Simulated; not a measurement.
Results of RPBE (PAW) for tetradymite Bi2Se3.

Numerical settings: plane-wave cutoff 520 eV, 10×10×10 k mesh, Fermi–Dirac smearing 0.01 eV, scalar-relativistic PAW data made under PBE.

Response to compression and expansion:

Shape and atoms are relaxed at each volume.

```csv
V (Å³/atom),P (GPa),direct gap at Γ (eV),smallest gap on the k mesh (eV),c (Å)
35.928,0.12,1.132,0.869,34.807
36.677,0.05,1.166,0.878,35.495
37.425,0.00,1.193,0.884,36.180
38.174,-0.03,1.215,0.889,36.875
38.922,-0.04,1.234,0.895,37.600
```

The fundamental gap (0.88 eV at the equilibrium volume, with added k points) lies elsewhere than Γ–Γ.

Note: RPBE has no dispersion term, and the layers drift far apart: the cell relaxed from 28.3 to 37.4 Å³/atom, into a very shallow minimum. All gaps above belong to these swollen cells, not to the real layer spacing.

Spin–orbit coupling is not included; with these elements it can move the gap by several tenths of an eV or more.

The program is a first-principles code.
